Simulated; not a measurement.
**How the smallest direct gap on the k points sampled of ZnGa2Te4 (I-4, No. 82; cell taken from a computed entry) moves with the method**

No measured value is used here.

```json
[
 {"level (code)": "LDA", "value (eV)": "1.03"},
 {"level (code)": "PBEsol+SOC", "value (eV)": "0.83"},
 {"level (code)": "r²SCAN+SOC", "value (eV)": "1.30"},
 {"level (code)": "HSE06", "value (eV)": "[?]"},
 {"level (code)": "PBE0", "value (eV)": "2.59"}
]
```

Q: What belongs in the gaps?

A: 
- HSE06, value (eV): 1.97

At these levels the smallest gap is indirect and lower: LDA 0.91, PBEsol+SOC 0.67, r²SCAN+SOC 1.00, HSE06 1.65, PBE0 2.28 eV. Computed values are for a static lattice. Levels without +SOC have no spin–orbit coupling; where heavier elements are present it shifts gaps, mostly down, and can invert bands.  Values are at the PBEsol cell. Cutoffs and k meshes differ between the levels. The program's density-functional and Hartree–Fock values are scalar-relativistic unless marked +SOC, with PAW data made under PBE.
